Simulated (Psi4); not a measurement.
**Si2NH6 (SMILES [SiH2]N[SiH3]) at UHF/cc-pVDZ**

What is the vertical ionisation energy of Si2NH6 at UHF/cc-pVDZ? 

The results are computed with Psi4 1.11.

3 further runs of the same task are left out: 3 set aside as unsound or not needed. Runs told in other sessions of the task aren't counted.

### Step 1. The structure to begin with

Si2NH6 has 9 atoms, charge 0, and is taken as a doublet. SMILES: `[SiH2]N[SiH3]`. The shape is that of a PBE0-D4/def2-TZVP optimisation. This is one conformer, not always the lowest.

Bond lengths: Si1–N2 1.730 Å, N2–Si3 1.731 Å, Si1–H4 1.491 Å, Si1–H5 1.494 Å, N2–H6 1.011 Å, Si3–H7 1.488 Å, Si3–H8 1.483 Å, Si3–H9 1.488 Å. Some angles: Si1–N2–Si3 128.1°, Si1–N2–H6 115.1°, Si3–N2–H6 116.2°, N2–Si1–H4 107.7°, N2–Si1–H5 108.7°, N2–Si3–H7 111.1°, N2–Si3–H8 107.0°, N2–Si3–H9 112.0°, H4–Si1–H5 110.7°, H7–Si3–H8 109.8°.

### Step 2. Energy and gradient at UHF/cc-pVDZ

Input file job.json:

```json
{
 "schema_name": "qcschema_input",
 "schema_version": 1,
 "molecule": {
  "schema_name": "qcschema_molecule",
  "schema_version": 2,
  "symbols": ["Si", "N", "Si", "H", "H", "H", "H", "H", "H"],
  "geometry": [-2.2693721, 1.74856358, -1.79221626, 0.37208707, 1.18259061, 0.0476211, 1.15594547, -1.55052029, 1.66333693, -3.05474228, -0.70297812, -2.93757926, -1.59285015, 3.61580197, -3.80005026, 1.44393973, 2.71988281, 0.41989714, 3.74657101, -2.4122354, 0.99286211, -0.71469442, -3.5024184, 0.92313121, 1.08016745, -1.18618109, 4.45106091],
  "molecular_charge": 0,
  "molecular_multiplicity": 2,
  "fix_symmetry": "c1"
 },
 "driver": "gradient",
 "model": {
  "method": "scf",
  "basis": "cc-pVDZ"
 },
 "keywords": {
  "reference": "uhf",
  "puream": true,
  "e_convergence": 1e-09,
  "d_convergence": 1e-08,
  "scf_type": "pk",
  "maxiter": 100
 }
}
```

On the command line:

```
$ psi4 --qcschema job.json -n 1 --memory 2200MB
```

stdout (excerpt; [...] marks lines left out):

```text
[...]
  Running in c1 symmetry.
[...]
  Nuclear repulsion =  147.533691585617134
[...]
  Multiplicity = 2
[...]
  Nalpha       = 21
  Nbeta        = 20
[...]
    Number of basis functions: 80
[...]
   @UHF iter   1:  -635.70189477969257   -6.53672e-01   4.99686e-03 ADIIS/DIIS
[...]
   @UHF iter  13:  -635.80034755958809   -7.27596e-12   8.52528e-09 DIIS
[...]
   @S^2 Observed:                7.546938579E-01
[...]
    Orbital Energies [Eh]
    ---------------------
    Alpha Occupied:
       1A    -68.798050     2A    -68.797895     3A    -15.547610
       4A     -6.145502     5A     -6.144206     6A     -4.256274
       7A     -4.250971     8A     -4.250458     9A     -4.250007
      10A     -4.248897    11A     -4.248298    12A     -1.144452
      13A     -0.740902    14A     -0.715324    15A     -0.602691
      16A     -0.531780    17A     -0.512466    18A     -0.484608
      19A     -0.471175    20A     -0.436267    21A     -0.305642
    Alpha Virtual:
      22A      0.131695    23A      0.170111    24A      0.189060
      25A      0.198157    26A      0.216438    27A      0.224716
[...]
  @UHF Final Energy:  -635.80034755958809
   => Energetics <=
    Nuclear Repulsion Energy =            147.5336915856171345
    One-Electron Energy =               -1173.3831112954194396
    Two-Electron Energy =                 390.0490721502142719
    Total Energy =                       -635.8003475595880900
  UHF NO Occupations:
  HONO-2 :   19  A 1.9996156
  HONO-1 :   20  A 1.9981990
  HONO-0 :   21  A 1.0000000
  LUNO+0 :   22  A 0.0018010
  LUNO+1 :   23  A 0.0003844
[...]
 Multipole Moments:
 ------------------------------------------------------------------------------------
     Multipole            Electronic (a.u.)      Nuclear  (a.u.)        Total (a.u.)
 ------------------------------------------------------------------------------------
 L = 1.  Multiply by 2.5417464519 to convert [e a0] to [Debye]
 Dipole X            :         -1.2365109            1.4243407            0.1878297
 Dipole Y            :          1.8294367           -1.5412695            0.2881672
 Dipole Z            :          0.0339679            0.1368717            0.1708397
 Magnitude           :                                                    0.3840658
[...]
  -Total Gradient:
     Atom            X                  Y                   Z
    ------   -----------------  -----------------  -----------------
       1        0.007331118249    -0.002367079195     0.008634919588
       2       -0.007690812274    -0.010468230940    -0.003091960482
       3       -0.004185739063     0.008209216247    -0.005193447198
       4        0.001181888857    -0.001084573499     0.000265198285
       5        0.001165267083    -0.000010898254    -0.000017678770
       6        0.002599412521     0.004166375610     0.000767163576
       7       -0.000244064704     0.000515978640    -0.000255009319
       8       -0.000240631494     0.000762882705    -0.000673532003
       9        0.000083560821     0.000276328688    -0.000435653677
[...]
```

It took 9.3 s on 1 thread of AMD EPYC 9R45 (Zen 5), shared host; peak memory 0.37 GiB.

### Step 3. The singlet cation: the energy at HF/cc-pVDZ

Input file h6nsi2.dat:

```
memory 2.2 GB

molecule {
  1 1
  Si    -1.200900     0.925300    -0.948400
  N      0.196900     0.625800     0.025200
  Si     0.611700    -0.820500     0.880200
  H     -1.616500    -0.372000    -1.554500
  H     -0.842900     1.913400    -2.010900
  H      0.764100     1.439300     0.222200
  H      1.982600    -1.276500     0.525400
  H     -0.378200    -1.853400     0.488500
  H      0.571600    -0.627700     2.355400
  symmetry c1
  no_reorient
  no_com
}

set reference rhf
set puream true
set e_convergence 1e-09
set d_convergence 1e-08
set scf_type pk

result, w = energy('scf/cc-pVDZ', return_wfn=True)
oeprop(w, 'DIPOLE', 'MULLIKEN_CHARGES', 'QUADRUPOLE')
print_variables()
```

On the command line:

```
$ psi4 -i h6nsi2.dat -o h6nsi2.out -n 1
```

h6nsi2.out (excerpt; [...] marks lines left out):

```text
[...]
  Running in c1 symmetry.
[...]
  Nuclear repulsion =  147.533691464414431
[...]
  Multiplicity = 1
[...]
  Nalpha       = 20
  Nbeta        = 20
[...]
    Number of basis functions: 80
[...]
   @RHF iter   1:  -635.42478148173643   -3.76559e-01   4.78754e-03 ADIIS/DIIS
[...]
   @RHF iter  12:  -635.52802243373071   -1.13687e-11   4.81707e-09 DIIS
[...]
  @RHF Final Energy:  -635.52802243373071
   => Energetics <=
    Nuclear Repulsion Energy =            147.5336914644144315
    One-Electron Energy =               -1164.2315591646581652
    Two-Electron Energy =                 381.1698452665129366
    Total Energy =                       -635.5280224337307118
[...]
 Multipole Moments:
 ------------------------------------------------------------------------------------
     Multipole            Electronic (a.u.)      Nuclear  (a.u.)        Total (a.u.)
 ------------------------------------------------------------------------------------
 L = 1.  Multiply by 2.5417464519 to convert [e a0] to [Debye]
 Dipole X            :         10.4489320          -12.0749720           -1.6260400
 Dipole Y            :         -7.9011837            9.5826122            1.6814285
 Dipole Z            :          0.4994148           -1.4216410           -0.9222261
 Magnitude           :                                                    2.5143008
 L = 2.  Multiply by 1.3450342976 to convert [e a0^2] to [Debye ang]
 Quadrupole XX       :       -137.6407085          121.4447052          -16.1960033
 Quadrupole XY       :         81.0902012          -85.0666232           -3.9764219
[...]
  Mulliken Charges: (a.u.)
   Center  Symbol    Alpha    Beta     Spin     Total
       1    SI     6.60575  6.60575  0.00000  0.78849
       2     N     3.77066  3.77066  0.00000 -0.54132
       3    SI     6.69842  6.69842  0.00000  0.60316
       4     H     0.46694  0.46694  0.00000  0.06613
       5     H     0.46603  0.46603  0.00000  0.06794
       6     H     0.39796  0.39796  0.00000  0.20407
       7     H     0.52293  0.52293  0.00000 -0.04586
       8     H     0.54273  0.54273  0.00000 -0.08546
       9     H     0.52858  0.52858  0.00000 -0.05715
   Total alpha = 20.00000, Total beta = 20.00000, Total charge =  1.00000
[...]
```

Wall time 3.3 s (1 thread of AMD EPYC 9R45 (Zen 5), shared host); peak memory 0.37 GiB.

### Step 4. Results

At UHF/cc-pVDZ:

```
                                          quantity          value
                      doublet Si2NH6: total energy  -635.80035 Eh
                     doublet Si2NH6: dipole moment         0.98 D
doublet Si2NH6: HOMO energy (highest over α and β)       -8.32 eV
 doublet Si2NH6: LUMO energy (lowest over α and β)        1.95 eV
                              doublet Si2NH6: ⟨S²⟩          0.755
          doublet Si2NH6: largest force on an atom     0.687 eV/Å
                      singlet cation: total energy  -635.52802 Eh
                       singlet cation: HOMO energy      -16.38 eV
                       singlet cation: LUMO energy       -6.44 eV
                     singlet cation: HOMO–LUMO gap        9.95 eV
vertical ionisation energy (to the singlet cation)       7.410 eV
```

What this shows: Removing an electron at fixed nuclei costs 7.41 eV (715 kJ/mol). The largest force (doublet Si2NH6) is 0.69 eV/Å: the shape isn't a stationary point for this species at this level. Mulliken charges (singlet cation) run from -0.54 on N2 to +0.79 on Si1; they depend strongly on the basis.
